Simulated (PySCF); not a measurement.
**Telling isomers of C$_{5}$H$_{10}$ apart by NMR**

- geometry from GFN2-xTB
- NMR shieldings at PBE0/pcSseg-1/GIAO
- J: B3LYP/pcJ-1 (spin–dipole term left out of most H,H and C,H couplings)
- run in PySCF
- one computed conformer, fast rotation and ring inversion assumed for equivalent nuclei, in vacuum, non-relativistic

Shifts are taken against calculated references (same method and geometry level): $^{1}$H and $^{13}$C against TMS. Multiplet labels drop J under 1 Hz and among equivalent protons, and merge close values. Unscaled 3J(H,H) run several per cent high. Shifts are as computed. Against solution values, carbons near 30 ppm lie about +3 ppm off and those near 130 ppm about +5 ppm. Of 1211 compounds with measured shifts, 218 miss one by over three times the rms of a fit or turn the order of signals round; such compounds aren't used in these exercises.

(1) Tabulate the signals of `C=C(C)CC`, `C[C@@H]1C[C@@H]1C` and their relative energies.

(2) What is the quickest way to tell C=C(C)CC from C[C@@H]1C[C@@H]1C?

## Answers

(1) 
```tsv
SMILES	carbon types	δC	δH	E rel. (kcal/mol)
C=C(C)CC	1×C 2×CH2 2×CH3	157.4, 116.3, 36.5, 24.3, 17.6	5.04 (q, 1H), 5.03 (q, 1H), 2.07 (q, 2H), 1.87 (t, 3H), 1.12 (t, 3H)	0.0
C[C@@H]1C[C@@H]1C	2×CH 1×CH2 2×CH3	15.7, 15.0, 12.8	1.10 (m, 6H), 0.71 (m, 2H), 0.64 (m, 1H), -0.48 (m, 1H)	3.6
```

Energies are electronic energies at PBE0/pcSseg-1 on these geometries, without zero-point or thermal terms, each for the one conformer computed, which needn't be the lowest.

(2) Count the carbon signals: 5 against 3. The first has a fully substituted alkene carbon (C) at 157.4 ppm, the second a three-membered-ring carbon (CH) at 12.8 ppm. Their most deshielded carbons lie at 157.4 and 15.7 ppm. In the proton spectra the most deshielded non-exchanging signals are 5.04 (q, J = 1.9 Hz, 1H) and 1.10 (m, 6H).

Wall times with 15 atoms in the input: PBE0/pcSseg-1 NMR shielding (2 runs), 9.5 to 11 s each; B3LYP/pcJ-1 indirect spin-spin coupling (2 runs), 24 to 28 s each. They ran on one thread (processor not recorded). Each time covers all that its run computed.
